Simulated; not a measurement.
# AlP, singlet: reading a ladder of total energies

Geometry: a point of a stretch scan, not a stationary point.

```yaml
atoms:
  - { symbol: Al, position_ang: [0.0000, 0.0000, 0.0000] }
  - { symbol: P, position_ang: [0.0000, 0.0000, 7.1910] }
```

Basis 6-31G. Only valence electrons are correlated (noble-gas cores frozen), which leaves 8 electrons in 16 orbitals. Prefix R: restricted or restricted open-shell reference.

Full CI is exact within this basis and frozen core; it isn't the basis-set limit.

The determinant fills πx and πy unequally, so it is a mixture of Σ and Δ, which weighs on every level built on one determinant.

Runs differ by some tens of microhartree through their thresholds, so steps under 0.03 kcal/mol mean nothing.

| level | total energy (hartree) |
| --- | --- |
| RHF | -582.344464 |
| RMP2 | -582.459282 |
| RCCSD* | -582.510702 |
| RCCSD(T)* | -582.543193 |
| RCCSDT* | -582.520470 |
| RCCSDT(Q)* | -582.521343 |
| RCCSDTQ* | -582.520549 |
| full CI | -582.520588 |

**Question.** What is the correlation energy at full CI, and what share of it do RMP2 and RCCSD recover?

**Answer.** E(corr) = -582.520588 − (-582.344464) = -0.176124 hartree = -4.793 eV. RMP2: -0.114818 / -0.176124 = 65.19 %. RCCSD: -0.166238 / -0.176124 = 94.39 %.

**Question.** By how many kcal/mol does RCCSD(T) miss full CI (1 hartree = 627.509 kcal/mol), and which steps make up the rest?

**Answer.** -582.543193 − (-582.520588) = -0.022605 hartree = -14.18 kcal/mol. Steps: RCCSDT − RCCSD(T) = 14.26, RCCSDT(Q) − RCCSDT = -0.55, RCCSDTQ − RCCSDT(Q) = 0.50, full CI − RCCSDTQ = -0.02 kcal/mol. With more than one leading determinant such errors change with state and geometry, and needn't cancel in differences.

An asterisk marks runs whose energy the program itself flagged as in doubt.

Run times: 27 timed runs behind this (inputs of 2 atoms; 3 unconverged or failed) lasted 0.45 s to 4.3 min of wall time each (median 7 s), on one thread of Arm Neoverse V2. Among them: CCSDT(Q)/6-31G, 4.1 s; CCSD(T)/6-31G (2 runs), 2.1 to 6 s each; CCSDTQ/6-31G, 30 s. Launch command: `dft run in.yaml --threads 1 --pin off --events-out ev --progress --plain --max-ram 2393MiB`. This isn't a like-for-like benchmark. The hosts were shared, so the times are rough. The program was a development build.
